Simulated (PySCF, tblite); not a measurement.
# C₄H₉N: dynamics, then NMR shifts and electronic excitations on frames

How do NMR shifts and electronic excitations of C₄H₉N (`[H]/N=C(/C)CC`) change as the atoms move?

Programs: tblite 0.8.0 and PySCF 2.14.0, with density-fitted response routines of our own. Each step states its level of theory. These are calculated values for one molecule in the gas phase, unless marked as measured. Atoms are numbered from 0 throughout.

### Step 1. Starting geometry

14 atoms, charge 0, multiplicity 1; geometry from: GFN2-xTB.

Bonds of the start (Å): C0–C1 1.53, C1–C2 1.51, C2–C3 1.50, C2–N4 1.26, C0–H5 1.09, C0–H6 1.09, C0–H7 1.09, C1–H8 1.09, C1–H9 1.09, C3–H10 1.09, C3–H11 1.09, C3–H12 1.09, N4–H13 1.02.

### Step 2. Thermal motion with GFN2-xTB

Job settings and geometry (Å):

```
{"job": {"kind": "md", "xc": "GFN2-xTB", "basis": "xTB", "temperature": 300, "steps": 2000, "every": 50, "frames": 5}, "charge": 0, "multiplicity": 1}
C      1.487199    -0.751943    -0.308897
C      0.747049     0.317823     0.497131
C     -0.606412     0.595458    -0.118003
C     -1.717918    -0.310224     0.307397
N     -0.856670     1.499664    -0.955582
H      2.475683    -0.925751     0.110845
H      0.939241    -1.691451    -0.297160
H      1.601189    -0.435311    -1.343898
H      1.340692     1.236358     0.502017
H      0.625169    -0.020996     1.527587
H     -1.434952    -1.350450     0.160347
H     -1.923557    -0.163545     1.366729
H     -2.612975    -0.089927    -0.265670
H     -0.064415     2.089822    -1.205008
```

Level: GFN2-xTB Langevin dynamics, gas phase.

The run is started by

```sh
OMP_NUM_THREADS=1 python probes_run.py task.json out
```

The driver reads the jobs from task.json and runs them one after another.

Output:

```text
t/fs     T/K      E/eV
    0.0   232.4   -436.73932
   25.0   125.6   -436.42561
   50.0   209.1   -436.45389
   75.0   218.7   -436.43042
  100.0   211.2   -436.33506
  125.0   244.1   -436.53175
  150.0   172.9   -436.34412
  175.0   181.0   -436.27626
  200.0   199.8   -436.22430
  225.0   258.0   -436.37040
  250.0   299.3   -436.47430
  275.0   189.7   -436.27246
  300.0   229.7   -436.50493
  325.0   201.1   -436.44458
  350.0   194.4   -436.40622
  375.0   229.0   -436.32199
  400.0   293.6   -436.36463
  425.0   265.6   -436.28217
  450.0   228.0   -436.31632
  475.0   298.2   -436.24829
  500.0   219.0   -436.14488
  525.0   320.9   -436.45374
  550.0   212.2   -436.21182
  575.0   312.8   -436.27196
  600.0   240.2   -436.20090
  625.0   263.7   -436.26369
  650.0   347.0   -436.25417
  675.0   331.3   -436.31262
  700.0   280.2   -436.22545
  725.0   287.0   -436.17241
  750.0   341.2   -436.23645
  775.0   222.6   -436.09028
  800.0   481.1   -436.22470
  825.0   341.9   -436.10867
  850.0   392.7   -436.18213
  875.0   378.1   -436.18692
  900.0   313.5   -436.04809
  925.0   354.3   -436.10876
  950.0   366.6   -436.11900
  975.0   364.1   -436.21443
 1000.0   292.7   -436.21233
```

Distance from the start (root mean square after alignment): 0 fs 0.00 Å, 200 fs 0.17 Å, 400 fs 0.18 Å, 600 fs 0.32 Å, 800 fs 0.27 Å, 1000 fs 0.75 Å.

Positions (Å) and forces (eV/Å) at 1000 fs:

```xyz
14

C     1.817   -1.414    0.760    0.153   -1.052    1.139
C     1.305   -0.033    0.679   -0.147    2.751    0.324
C    -0.110    0.091    0.169   -1.891    0.660   -1.914
C    -1.188   -0.306    1.170    3.057   -1.314    1.053
N    -0.533    0.583   -0.957    1.978    0.017    1.887
H     2.869   -1.440    1.019    0.141    0.071    0.047
H     1.277   -1.982    1.511   -0.014   -0.085    0.386
H     1.673   -1.969   -0.128   -0.033   -0.303   -1.231
H     1.984    0.561    0.029   -0.351   -0.178    0.149
H     1.309    0.506    1.692    0.132   -0.835   -1.038
H    -2.094   -0.680    0.805   -1.006   -0.240   -0.844
H    -0.690   -1.146    1.813   -1.135    1.548   -0.632
H    -1.342    0.605    1.733   -0.165   -0.122    0.427
H     0.224    1.087   -1.487   -0.720   -0.918    0.247
```

### Step 3. Nuclear shieldings: 250 fs, PBE0/pcSseg-1

Job settings and geometry (Å):

```
{"job": {"kind": "nmr", "xc": "PBE0", "basis": "pcSseg-1", "pop": false}, "charge": 0, "multiplicity": 1}
C      1.531300    -0.985300    -0.179000
C      0.528300    -0.200800     0.679000
C     -0.660200     0.187100    -0.161700
C     -1.838800    -0.742300     0.045900
N     -0.732200     1.087200    -1.026900
H      2.217700    -1.558300     0.531800
H      1.052300    -1.755000    -0.786900
H      2.149900    -0.418000    -0.796900
H      0.998800     0.758800     0.988400
H      0.255900    -0.723500     1.551400
H     -1.592600    -1.792500    -0.249200
H     -2.144200    -0.791600     1.086000
H     -2.690300    -0.357000    -0.535500
H      0.050200     1.734300    -1.162600
```

Method: GIAO PBE0/pcSseg-1 NMR shielding, non-relativistic, gas phase.

Output:

```text
coarse grid: 10992 points
cycle   1  E = -212.2024531858  dE =  3.926e-01  |g| = 4.682e-01  |ddm| = 3.125e+00
cycle   2  E = -212.1656402855  dE =  3.681e-02  |g| = 6.384e-01  |ddm| = 1.171e+00
cycle   3  E = -212.2541861158  dE = -8.855e-02  |g| = 1.193e-01  |ddm| = 7.067e-01
cycle   4  E = -212.2573432257  dE = -3.157e-03  |g| = 3.170e-02  |ddm| = 1.111e-01
cycle   5  E = -212.2575748592  dE = -2.316e-04  |g| = 3.913e-03  |ddm| = 3.337e-02
cycle   6  E = -212.2575780407  dE = -3.182e-06  |g| = 1.161e-03  |ddm| = 4.944e-03
final grid: 104176 points
cycle   7  E = -212.2858321286  dE = -3.050e-05  |g| = 7.746e-03  |ddm| = 2.345e-02
cycle   8  E = -212.2858287114  dE =  3.417e-06  |g| = 8.634e-03  |ddm| = 1.430e-02
cycle   9  E = -212.2858475218  dE = -1.881e-05  |g| = 3.353e-04  |ddm| = 7.372e-03
cycle  10  E = -212.2858475312  dE = -9.442e-09  |g| = 2.645e-04  |ddm| = 5.005e-04
cycle  11  E = -212.2858475458  dE = -1.462e-08  |g| = 6.711e-05  |ddm| = 2.583e-04
cycle  12  E = -212.2858475467  dE = -9.040e-10  |g| = 1.702e-05  |ddm| = 6.434e-05
converged SCF energy = -212.2858475467

GIAO shielding tensors (ppm)
atom      isotropic    diamagn.    paramagn.     s11        s22        s33       span
  0 C      172.624     245.256     -72.632    159.424    169.361    189.087     29.663
  1 C      151.862     251.169     -99.307    134.066    143.642    177.878     43.812
  2 C        5.855     253.436    -247.581   -104.269    -11.499    133.333    237.602
  3 C      154.168     248.679     -94.511    127.929    146.963    187.614     59.686
  4 N      -69.428     323.943    -393.371   -358.538    -67.294    217.549    576.086
  5 H       29.567      27.399       2.168     25.171     26.917     36.612     11.440
  6 H       30.753      29.944       0.809     26.589     29.895     35.776      9.187
  7 H       31.495      31.276       0.219     27.303     29.523     37.658     10.355
  8 H       29.483      31.708      -2.225     26.784     27.776     33.890      7.106
  9 H       30.441      33.540      -3.099     26.860     30.351     34.112      7.252
 10 H       28.612      28.879      -0.268     25.529     28.370     31.937      6.408
 11 H       29.798      29.792       0.006     26.563     29.071     33.759      7.196
 12 H       29.420      28.460       0.960     25.844     27.547     34.868      9.025
 13 H       21.059      34.477     -13.419     12.934     24.168     26.075     13.141
```

Wall time 7.2 s (1 thread of Arm Neoverse V2, shared host); peak memory 0.62 GiB.

Shifts follow as δ = σ(reference) − σ, with reference shieldings (ppm) from runs at the same level and on the same kind of geometry: 1H TMS 31.72, 13C TMS 186.9, 15N NH3 267.7. The references are single molecules in the gas phase, so shifts against H2O, NH3, PH3, H3PO4 or CFCl3 are not on the usual liquid scales and can be off by tens of ppm. Each atom is listed at this fixed geometry, with no averaging over motion; a spectrum would average atoms that exchange fast.

| atoms | environment | σ (ppm) | δ (ppm) |
| --- | --- | --- | --- |
| C2 | carbon bonded to 2 C, N | 5.9 | 181.1 |
| C1 | carbon bonded to 2 C, 2 H | 151.9 | 35.1 |
| C3 | carbon bonded to C, 3 H | 154.2 | 32.8 |
| C0 | carbon bonded to C, 3 H | 172.6 | 14.3 |
| H13 | hydrogen on a nitrogen bonded to C | 21.06 | 10.66 |
| H10 | hydrogen on a carbon bonded to C | 28.61 | 3.11 |
| H12 | hydrogen on a carbon bonded to C | 29.42 | 2.30 |
| H8 | hydrogen on a carbon bonded to 2 C | 29.48 | 2.23 |
| H5 | hydrogen on a carbon bonded to C | 29.57 | 2.15 |
| H11 | hydrogen on a carbon bonded to C | 29.80 | 1.92 |
| H9 | hydrogen on a carbon bonded to 2 C | 30.44 | 1.28 |
| H6 | hydrogen on a carbon bonded to C | 30.75 | 0.96 |
| H7 | hydrogen on a carbon bonded to C | 31.49 | 0.22 |
| N4 | nitrogen bonded to C, H | -69.4 | 337.2 |

### Step 4. Ultraviolet spectrum: 250 fs, PBE0/def2-SVPD

The job, as its differences from that of step 3:

```diff
@@ -1,2 +1,2 @@
-{"job": {"kind": "nmr", "xc": "PBE0", "basis": "pcSseg-1", "pop": false}, "charge": 0, "multiplicity": 1}
+{"job": {"kind": "uv", "xc": "PBE0", "basis": "def2-SVPD", "nstates": 5, "ntriplets": 0}, "charge": 0, "multiplicity": 1}
 C      1.531300    -0.985300    -0.179000
```

Level: TDDFT PBE0/def2-SVPD, vertical, gas phase, core orbitals frozen in the response.

Output:

```text
coarse grid: 10992 points
cycle   1  E = -212.0926508089  dE =  3.453e-01  |g| = 4.492e-01  |ddm| = 5.418e+00
cycle   2  E = -212.0527816042  dE =  3.987e-02  |g| = 6.300e-01  |ddm| = 3.788e+00
cycle   3  E = -212.1420017934  dE = -8.922e-02  |g| = 1.156e-01  |ddm| = 2.858e+00
cycle   4  E = -212.1450652787  dE = -3.063e-03  |g| = 2.915e-02  |ddm| = 2.407e-01
cycle   5  E = -212.1452671374  dE = -2.019e-04  |g| = 4.298e-03  |ddm| = 6.648e-02
cycle   6  E = -212.1452715263  dE = -4.389e-06  |g| = 1.174e-03  |ddm| = 1.468e-02
final grid: 104176 points
cycle   7  E = -212.1728640341  dE = -3.386e-05  |g| = 7.607e-03  |ddm| = 1.282e-01
cycle   8  E = -212.1728601494  dE =  3.885e-06  |g| = 8.569e-03  |ddm| = 4.319e-02
cycle   9  E = -212.1728795460  dE = -1.940e-05  |g| = 2.906e-04  |ddm| = 2.224e-02
cycle  10  E = -212.1728795573  dE = -1.124e-08  |g| = 2.048e-04  |ddm| = 1.128e-03
cycle  11  E = -212.1728795657  dE = -8.390e-09  |g| = 7.765e-05  |ddm| = 6.894e-04
cycle  12  E = -212.1728795669  dE = -1.273e-09  |g| = 1.521e-05  |ddm| = 2.372e-04
cycle  13  E = -212.1728795670  dE = -5.798e-11  |g| = 2.708e-06  |ddm| = 3.604e-05
converged SCF energy = -212.1728795670

Static polarisability (au): isotropic 58.051, principal 48.682 61.268 64.203

Singlet excitations
state   eV       nm        f      main configurations
  1   5.1475    240.9   0.00078   H->L 0.95
  2   6.5459    189.4   0.03514   H->L+1 0.93
  3   7.4139    167.2   0.01162   H->L+3 0.56, H->L+2 0.34
  4   7.5146    165.0   0.01521   H->L+2 0.63, H->L+3 0.32
  5   7.7572    159.8   0.06968   H->L+4 0.50, H-1->L 0.39
```

Wall time 12 s (1 thread of Arm Neoverse V2, shared host); peak memory 0.73 GiB.

Frontier orbitals and where they lie:

| orbital | eV | atoms |
| --- | --- | --- |
| HOMO−3 | -10.41 | C0 31 %, H5 17 %, C1 14 % |
| HOMO−2 | -9.60 | C1 21 %, C3 15 %, C0 12 % |
| HOMO−1 | -8.51 | N4 45 %, C2 24 %, C3 7 % |
| HOMO | -7.00 | N4 57 %, C2 13 %, C1 9 % |
| LUMO | 0.11 | C2 32 %, N4 30 %, C1 7 % |
| LUMO+1 | 0.67 | C0 16 %, C3 14 %, C1 11 % |
| LUMO+2 | 1.46 | C0 18 %, H7 13 %, H11 13 % |

With each of the 5 states as a Gaussian band of 0.4 eV half-width at 1/e, the curve within the window shown has maxima at 189 nm (ε 1,400), 161 nm (ε 3,500) L/(mol cm). Beyond the last state computed it falls off for lack of states. The curve at chosen wavelengths:

| nm | ε (L/mol/cm) |
| --- | --- |
| 154 | 1741 |
| 159 | 3331 |
| 163 | 3423 |
| 168 | 2229 |
| 173 | 1076 |
| 178 | 755 |
| 182 | 991 |
| 187 | 1371 |
| 192 | 1363 |
| 196 | 1062 |
| 201 | 594 |
| 206 | 256 |
| 211 | 90 |
| 215 | 36 |
| 220 | 15 |
| 225 | 15 |
| 230 | 22 |
| 234 | 27 |
| 239 | 31 |
| 244 | 31 |
| 248 | 28 |
| 253 | 22 |
| 258 | 15 |
| 263 | 10 |
| 267 | 7 |
| 272 | 4 |

Further results of this job:

| property | computed |
| --- | --- |
| dipole moment (D) | 2.29 |
| polarisability (Å³) | 8.60 |
| HOMO–LUMO gap (eV) | 7.11 |
| −ε(HOMO) (eV) | 7.00 |

### Step 5. NMR shieldings: 425 fs, PBE0/pcSseg-1

Job settings and geometry (Å):

```
{"job": {"kind": "nmr", "xc": "PBE0", "basis": "pcSseg-1", "pop": false}, "charge": 0, "multiplicity": 1}
C      1.526200    -1.422200    -0.112800
C      0.834900    -0.248600     0.594700
C     -0.528100    -0.045000    -0.137300
C     -1.531100    -1.063900     0.144000
N     -0.714800     0.807000    -1.021700
H      2.569600    -1.649900     0.371900
H      0.850700    -2.274100    -0.073600
H      1.630500    -1.185700    -1.183000
H      1.345100     0.671500     0.640100
H      0.729900    -0.555700     1.612100
H     -1.077800    -2.048200     0.249400
H     -2.096200    -0.834100     1.074700
H     -2.319700    -1.127700    -0.624800
H     -0.062100     1.506800    -1.317800
```

Level: GIAO PBE0/pcSseg-1 NMR shielding, non-relativistic, gas phase.

Output:

```text
coarse grid: 10992 points
cycle   1  E = -212.1931259406  dE =  4.315e-01  |g| = 4.772e-01  |ddm| = 3.130e+00
cycle   2  E = -212.1561286353  dE =  3.700e-02  |g| = 6.454e-01  |ddm| = 1.171e+00
cycle   3  E = -212.2464553494  dE = -9.033e-02  |g| = 1.175e-01  |ddm| = 7.053e-01
cycle   4  E = -212.2495192277  dE = -3.064e-03  |g| = 3.130e-02  |ddm| = 1.088e-01
cycle   5  E = -212.2497435121  dE = -2.243e-04  |g| = 4.237e-03  |ddm| = 3.197e-02
cycle   6  E = -212.2497471718  dE = -3.660e-06  |g| = 1.446e-03  |ddm| = 5.312e-03
final grid: 104176 points
cycle   7  E = -212.2774906290  dE = -2.801e-05  |g| = 7.373e-03  |ddm| = 2.377e-02
cycle   8  E = -212.2774871461  dE =  3.483e-06  |g| = 8.281e-03  |ddm| = 1.391e-02
cycle   9  E = -212.2775045455  dE = -1.740e-05  |g| = 5.479e-04  |ddm| = 7.235e-03
cycle  10  E = -212.2775045915  dE = -4.598e-08  |g| = 2.907e-04  |ddm| = 6.669e-04
cycle  11  E = -212.2775046093  dE = -1.784e-08  |g| = 5.795e-05  |ddm| = 2.655e-04
cycle  12  E = -212.2775046101  dE = -7.196e-10  |g| = 1.574e-05  |ddm| = 5.846e-05
converged SCF energy = -212.2775046101

GIAO shielding tensors (ppm)
atom      isotropic    diamagn.    paramagn.     s11        s22        s33       span
  0 C      163.258     249.022     -85.764    149.901    160.180    179.692     29.791
  1 C      147.657     250.783    -103.126    129.315    133.602    180.053     50.738
  2 C       10.888     253.110    -242.223    -97.888     -0.756    131.307    229.195
  3 C      161.861     248.539     -86.678    139.663    158.883    187.037     47.374
  4 N      -81.367     324.307    -405.673   -411.024    -55.192    222.116    633.140
  5 H       28.423      26.436       1.987     24.670     25.540     35.059     10.390
  6 H       29.902      30.646      -0.744     25.559     30.512     33.635      8.076
  7 H       30.257      30.052       0.205     26.642     28.838     35.292      8.650
  8 H       30.985      33.584      -2.600     27.950     29.516     35.488      7.538
  9 H       30.016      32.929      -2.913     27.849     28.410     33.789      5.940
 10 H       29.205      30.440      -1.234     24.830     30.870     31.916      7.085
 11 H       29.040      28.336       0.704     25.820     27.215     34.086      8.266
 12 H       29.449      28.531       0.918     26.175     27.110     35.063      8.888
 13 H       19.847      35.208     -15.361      9.201     24.558     25.783     16.582
```

It took 7 s on 1 thread of Arm Neoverse V2, shared host; peak memory 0.62 GiB.

This run: δ C2 176.0, C1 39.3, C3 25.1, C0 23.7, H13 11.87, H5 3.29 ppm.

### Step 6. TDDFT and polarisability: 425 fs, PBE0/def2-SVPD

The job, as its differences from that of step 5:

```diff
@@ -1,2 +1,2 @@
-{"job": {"kind": "nmr", "xc": "PBE0", "basis": "pcSseg-1", "pop": false}, "charge": 0, "multiplicity": 1}
+{"job": {"kind": "uv", "xc": "PBE0", "basis": "def2-SVPD", "nstates": 5, "ntriplets": 0}, "charge": 0, "multiplicity": 1}
 C      1.526200    -1.422200    -0.112800
```

Level: TDDFT PBE0/def2-SVPD, vertical, gas phase, core orbitals frozen in the response.

Output:

```text
coarse grid: 10992 points
cycle   1  E = -212.0840561810  dE =  3.834e-01  |g| = 4.572e-01  |ddm| = 5.609e+00
cycle   2  E = -212.0436091163  dE =  4.045e-02  |g| = 6.369e-01  |ddm| = 4.259e+00
cycle   3  E = -212.1348603679  dE = -9.125e-02  |g| = 1.137e-01  |ddm| = 3.195e+00
cycle   4  E = -212.1378150022  dE = -2.955e-03  |g| = 2.903e-02  |ddm| = 2.544e-01
cycle   5  E = -212.1380136834  dE = -1.987e-04  |g| = 4.778e-03  |ddm| = 6.710e-02
cycle   6  E = -212.1380190050  dE = -5.322e-06  |g| = 1.436e-03  |ddm| = 1.645e-02
final grid: 104176 points
cycle   7  E = -212.1651864494  dE = -3.117e-05  |g| = 7.233e-03  |ddm| = 1.137e-01
cycle   8  E = -212.1651824417  dE =  4.008e-06  |g| = 8.239e-03  |ddm| = 4.339e-02
cycle   9  E = -212.1652004419  dE = -1.800e-05  |g| = 4.669e-04  |ddm| = 2.115e-02
cycle  10  E = -212.1652004730  dE = -3.111e-08  |g| = 2.846e-04  |ddm| = 2.043e-03
cycle  11  E = -212.1652004904  dE = -1.743e-08  |g| = 5.972e-05  |ddm| = 1.013e-03
cycle  12  E = -212.1652004913  dE = -8.208e-10  |g| = 1.325e-05  |ddm| = 1.744e-04
converged SCF energy = -212.1652004913

Static polarisability (au): isotropic 58.348, principal 48.953 60.096 65.996

Singlet excitations
state   eV       nm        f      main configurations
  1   4.9019    252.9   0.00097   H->L 0.98
  2   6.3552    195.1   0.02894   H->L+1 0.95
  3   7.1526    173.3   0.00817   H->L+2 0.48, H->L+3 0.38, H->L+4 0.08
  4   7.3126    169.5   0.01688   H->L+3 0.49, H->L+2 0.47
  5   7.6086    163.0   0.01338   H->L+4 0.79
```

Wall time 11 s (1 thread of Arm Neoverse V2, shared host); peak memory 0.73 GiB.

Key values: HOMO -6.75 eV, LUMO 0.16 eV; lowest singlet 4.90 eV.

### Step 7. Shielding tensors: 625 fs, PBE0/pcSseg-1

Job settings and geometry (Å):

```
{"job": {"kind": "nmr", "xc": "PBE0", "basis": "pcSseg-1", "pop": false}, "charge": 0, "multiplicity": 1}
C      1.551200    -1.572100     0.195900
C      1.065200    -0.179500     0.695100
C     -0.249600     0.256700     0.081000
C     -1.450300    -0.593300     0.354500
N     -0.427600     1.234500    -0.703000
H      2.617500    -1.743600     0.488600
H      0.925300    -2.281800     0.777000
H      1.299800    -1.822800    -0.825800
H      1.906700     0.432400     0.381900
H      1.007100    -0.123600     1.807300
H     -1.243300    -1.573800    -0.059100
H     -1.750300    -0.553200     1.433000
H     -2.352900    -0.243700    -0.087900
H      0.366800     1.741400    -1.053300
```

Level: GIAO PBE0/pcSseg-1 NMR shielding, non-relativistic, gas phase.

Output:

```text
coarse grid: 10992 points
cycle   1  E = -212.1924701221  dE =  3.641e-01  |g| = 4.792e-01  |ddm| = 3.117e+00
cycle   2  E = -212.1440974612  dE =  4.837e-02  |g| = 6.859e-01  |ddm| = 1.212e+00
cycle   3  E = -212.2459726201  dE = -1.019e-01  |g| = 1.290e-01  |ddm| = 7.511e-01
cycle   4  E = -212.2497651552  dE = -3.793e-03  |g| = 3.079e-02  |ddm| = 1.167e-01
cycle   5  E = -212.2499856115  dE = -2.205e-04  |g| = 3.810e-03  |ddm| = 3.422e-02
cycle   6  E = -212.2499885002  dE = -2.889e-06  |g| = 1.329e-03  |ddm| = 4.910e-03
final grid: 104176 points
cycle   7  E = -212.2782948755  dE = -3.068e-05  |g| = 7.662e-03  |ddm| = 2.400e-02
cycle   8  E = -212.2782918433  dE =  3.032e-06  |g| = 8.470e-03  |ddm| = 1.354e-02
cycle   9  E = -212.2783098816  dE = -1.804e-05  |g| = 3.111e-04  |ddm| = 6.971e-03
cycle  10  E = -212.2783098945  dE = -1.287e-08  |g| = 2.050e-04  |ddm| = 4.631e-04
cycle  11  E = -212.2783099027  dE = -8.256e-09  |g| = 8.022e-05  |ddm| = 2.283e-04
cycle  12  E = -212.2783099040  dE = -1.289e-09  |g| = 1.943e-05  |ddm| = 7.733e-05
cycle  13  E = -212.2783099041  dE = -9.288e-11  |g| = 3.162e-06  |ddm| = 1.914e-05
converged SCF energy = -212.2783099041

GIAO shielding tensors (ppm)
atom      isotropic    diamagn.    paramagn.     s11        s22        s33       span
  0 C      169.658     248.606     -78.948    153.450    168.690    186.835     33.385
  1 C      147.695     249.335    -101.640    127.740    141.422    173.925     46.185
  2 C        5.054     252.060    -247.006   -110.043     -3.808    129.013    239.057
  3 C      161.489     249.063     -87.574    140.782    156.018    187.666     46.883
  4 N      -90.780     323.693    -414.473   -397.171    -74.164    198.995    596.166
  5 H       29.675      27.606       2.069     25.350     27.131     36.543     11.193
  6 H       29.606      29.403       0.203     25.667     28.795     34.357      8.690
  7 H       30.771      30.416       0.354     27.373     29.226     35.713      8.340
  8 H       29.424      32.483      -3.059     24.771     29.338     34.162      9.391
  9 H       29.029      30.221      -1.192     26.546     27.366     33.174      6.628
 10 H       29.682      30.303      -0.621     25.355     30.640     33.051      7.697
 11 H       29.015      28.729       0.286     25.292     28.047     33.707      8.415
 12 H       30.143      30.576      -0.433     26.872     28.110     35.447      8.574
 13 H       20.868      34.691     -13.823     11.538     24.798     26.267     14.729
```

Wall time 7.3 s (1 thread of Arm Neoverse V2, shared host); peak memory 0.62 GiB.

Key values: δ C2 181.9, C1 39.2, C3 25.4, C0 17.3, H13 10.85, H11 2.70 ppm.

(Part 1 of 2 ends here.)
